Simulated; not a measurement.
2H WS2, treated with rVV10 (PAW).

Question: What does this level give for the interlayer binding energy, layer repeat distance and gap between the layers?

Answer: 
* **interlayer binding energy**: 28.5 meV/Å²
* **layer repeat distance**: 6.240 Å
* **gap between the layers**: 3.070 Å

Spin–orbit coupling is not included.

Computed values are for the static lattice.
